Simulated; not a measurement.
in.yaml

```yaml
crystal:
  periodic: [false, false, false]
  atoms:
    - {symbol: Si, position_ang: [0.000000, -0.472507, 2.387886]}
    - {symbol: Al, position_ang: [0.000000, -0.408670, -3.925791]}
    - {symbol: H, position_ang: [0.000000, 0.881177, 1.537905]}
basis:
  gaussian: {orbitals: cc-pVDZ}
magnetization: {spin_polarized: true, initial_magnetization: 2}
correlation: {method: ccsd_t, electrons: outside_noble_gas, diis_vectors: 1}
```

```sh
$ dft run in.yaml --threads 1 --pin off --events-out ev --progress --plain --max-ram 2393MiB
```

Question: Roughly how long does this take on 1 thread of Intel Xeon Platinum 8259CL, shared host, and how much host memory?

Answer: 38 s wall and 0.17 GiB.

```
411 factors; integrals over basis functions are off by at most 9.3e-4 eV
mean field evaluation 1: about -14453.9172 eV, gradient 7.6e0 eV
mean field evaluation 2: about -14453.9254 eV, gradient 7.5e0 eV
mean field evaluation 4: about -14454.4578 eV, gradient 4.6e0 eV
mean field evaluation 8: about -14455.4242 eV, gradient 5.7e0 eV
mean field evaluation 16: about -14457.4544 eV, gradient 9.0e-2 eV
mean field evaluation 32: about -14457.4619 eV, gradient 4.4e-7 eV
mean field evaluation 64: about -14455.6862 eV, gradient 2.1e0 eV
mean field evaluation 96: about -14457.4495 eV, gradient 2.0e-4 eV
mean field evaluation 128: about -14457.4619 eV, gradient 6.3e-5 eV
mean field evaluation 160: about -14457.4590 eV, gradient 1.1e-1 eV
...
mean field evaluation 1472: about -14455.0457 eV, gradient 4.2e-4 eV
mean field evaluation 1504: about -14455.0418 eV, gradient 1.1e-1 eV
mean field evaluation 1536: about -14455.3535 eV, gradient 2.2e-6 eV
mean field evaluation 1568: about -14457.4439 eV, gradient 1.4e-2 eV
mean field evaluation 1600: about -14457.4422 eV, gradient 3.7e-3 eV
mean field evaluation 1632: about -14457.4408 eV, gradient 1.4e-2 eV
mean field evaluation 1664: about -14456.4473 eV, gradient 7.2e0 eV
mean field evaluation 1696: about -14454.0573 eV, gradient 7.2e0 eV
mean field evaluation 1728: about -14455.2222 eV, gradient 6.9e-4 eV
mean field -14457.46192820 eV, -531.3019262418 hartree, gradient 7.7e-8 eV, S^2 2.030522; 49 other end points of the search recorded, 0 dependent functions left out
determinant -14457.46192820 eV, -531.3019262418 hartree, with singles and doubles -14461.18436249 eV, -531.4387231789 hartree
determinant -14457.45391579 eV, -531.3016317910 hartree, with singles and doubles -14461.17719870 eV, -531.4384599141 hartree
determinant -14457.44947021 eV, -531.3014684189 hartree, with singles and doubles -14461.17346748 eV, -531.4383227945 hartree
determinant -14457.44396723 eV, -531.3012661882 hartree, with singles and doubles -14461.16796543 eV, -531.4381205977 hartree
determinant -14457.44171910 eV, -531.3011835708 hartree, with singles and doubles -14461.16614489 eV, -531.4380536943 hartree
determinant -14457.44082733 eV, -531.3011507988 hartree, with singles and doubles -14461.16551045 eV, -531.4380303789 hartree
determinant -14456.43613160 eV, -531.2642289120 hartree, with singles and doubles -14459.59248268 eV, -531.3802226746 hartree
determinant -14456.43383109 eV, -531.2641443697 hartree, with singles and doubles -14459.58572728 eV, -531.3799744182 hartree
determinant -14456.43077902 eV, -531.2640322081 hartree, with singles and doubles -14459.58590127 eV, -531.3799808123 hartree
determinant -14455.35353725 eV, -531.2244443034 hartree, with singles and doubles -14459.99617593 eV, -531.3950581279 hartree
determinant -14455.24264741 eV, -531.2203691770 hartree, with singles and doubles -14458.73729777 eV, -531.3487952089 hartree
determinant -14455.22925463 eV, -531.2198770015 hartree, with singles and doubles -14458.71593933 eV, -531.3480103006 hartree
determinant -14455.22221731 eV, -531.2196183845 hartree, with singles and doubles -14458.72103658 eV, -531.3481976211 hartree
determinant -14455.22069341 eV, -531.2195623823 hartree, with singles and doubles -14458.83139072 eV, -531.3522530609 hartree
determinant -14455.21902478 eV, -531.2195010613 hartree, with singles and doubles -14458.82902984 eV, -531.3521663002 hartree
determinant -14455.21184438 eV, -531.2192371866 hartree, with singles and doubles -14458.82523213 eV, -531.3520267371 hartree
determinant -14455.21047724 eV, -531.2191869451 hartree, with singles and doubles -14458.82510276 eV, -531.3520219829 hartree
determinant -14455.20699362 eV, -531.2190589244 hartree, with singles and doubles -14458.82457780 eV, -531.3520026908 hartree
determinant -14455.20463200 eV, -531.2189721363 hartree, with singles and doubles -14458.82075535 eV, -531.3518622184 hartree
determinant -14455.04890729 eV, -531.2132493587 hartree, with singles and doubles -14457.80212652 eV, -531.3144282995 hartree
determinant -14455.04763238 eV, -531.2132025067 hartree, with singles and doubles -14457.80180245 eV, -531.3144163899 hartree
determinant -14455.04570509 eV, -531.2131316803 hartree, with singles and doubles -14457.79910766 eV, -531.3143173582 hartree
determinant -14455.04184432 eV, -531.2129897995 hartree, with singles and doubles -14457.79615987 eV, -531.3142090290 hartree
determinant -14455.03776797 eV, -531.2128399965 hartree, with singles and doubles -14457.79249548 eV, -531.3140743650 hartree
determinant -14454.65956384 eV, -531.1989412510 hartree, with singles and doubles -14458.16612002 eV, -531.3278048138 hartree
determinant -14457.46192820 eV, -531.3019262418 hartree, with singles and doubles -14461.18414244 eV, -531.4387150920 hartree
determinant -14457.45391579 eV, -531.3016317910 hartree, with singles and doubles -14461.17739803 eV, -531.4384672394 hartree
determinant -14457.44947021 eV, -531.3014684189 hartree, with singles and doubles -14461.17369832 eV, -531.4383312778 hartree
determinant -14457.44396723 eV, -531.3012661882 hartree, with singles and doubles -14461.16822789 eV, -531.4381302431 hartree
determinant -14457.44171910 eV, -531.3011835708 hartree, with singles and doubles -14461.16638047 eV, -531.4380623515 hartree
determinant -14457.44082733 eV, -531.3011507988 hartree, with singles and doubles -14461.16561913 eV, -531.4380343730 hartree
10 core orbitals not correlated: weight in the atoms' cores, before any rotation towards them, 1.000 or more for the frozen orbitals, at most 0.000 for the correlated occupied ones
reference -14457.46192820 eV, -531.3019262418 hartree; 5, 3 occupied and 26, 28 virtual orbitals, 411 factors
second order -2.60311443 eV of doubles, -0.00000000 eV of singles
cycle   1  -3.72221582 eV  change   -1.6e-6 eV  update   7.3e-6
perturbative correction -0.06605751 eV, -0.0024275688 hartree
Total energy: -14461.25020154 eV, -531.4411427191 hartree
```
